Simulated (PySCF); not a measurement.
# Telling isomers of C4H11N apart by NMR

Calculated, not measured (PySCF 2.14.0 with density-fitted response routines): shieldings: GIAO PBE0/pcSseg-1, J: B3LYP/pcJ-1 (spin–dipole term left out of most H,H and C,H couplings), geometry from GFN2-xTB. Non-relativistic Hamiltonian, one averaged value for each set of equivalent atoms, isolated molecule, a single conformation.

δ = σ(ref) − σ, references computed at the same level: 1H (σ = 31.72 ppm), 13C (σ = 186.93 ppm) vs TMS. Multiplet labels drop J under 1 Hz and among equivalent protons, and merge close values. Unscaled 3J(H,H) run several per cent high. Where no couplings were computed, multiplicities follow the n + 1 count of equivalent neighbours, and m marks all less simple cases (inequivalent or close neighbours, rings, F or P nearby). Shifts are as computed. Against solution values, carbons near 30 ppm lie about +3 ppm off and those near 130 ppm about +5 ppm. Of 1211 compounds with measured shifts, 218 miss one by over three times the rms of a fit or turn the order of signals round; such compounds aren't used in these exercises. OH and NH positions are gas-phase values without hydrogen bonding to other molecules.

(1) Tabulate the signals of `CNC(C)C`, `CC(C)(C)N` and their relative energies.

(2) What is the quickest way to tell CNC(C)C from CC(C)(C)N?

Answers

(1) 
```tsv
SMILES	carbon types	δC	δH	E rel. (kcal/mol)
CNC(C)C	1×CH 3×CH3	55.1, 37.8, 25.0	2.60 (s, 3H), 2.59 (sept, 1H), 1.05 (d, 6H), 0.20 (br s, 1H)	8.2
CC(C)(C)N	1×C 3×CH3	49.0, 34.4	1.14 (s, 9H), 0.62 (br s, 2H)	0.0
```

Energies are electronic energies at PBE0/pcSseg-1 on these geometries, without zero-point or thermal terms, each for the one conformer computed, which needn't be the lowest.

(2) Count the carbon signals: 3 against 2. The first has an sp3 CH bonded to N at 55.1 ppm, the second a fully substituted sp3 carbon bonded to N (C) at 49.0 ppm. In the proton spectra the most deshielded non-exchanging signals are 2.60 (s, 3H) and 1.14 (s, 9H).

Wall time of the runs with 16 atoms in the input: PBE0/pcSseg-1 NMR shielding (2 runs), 13 to 14 s each; B3LYP/pcJ-1 indirect spin-spin coupling, 42 s. They ran on one thread (processor not recorded). Each time covers all that its run computed.
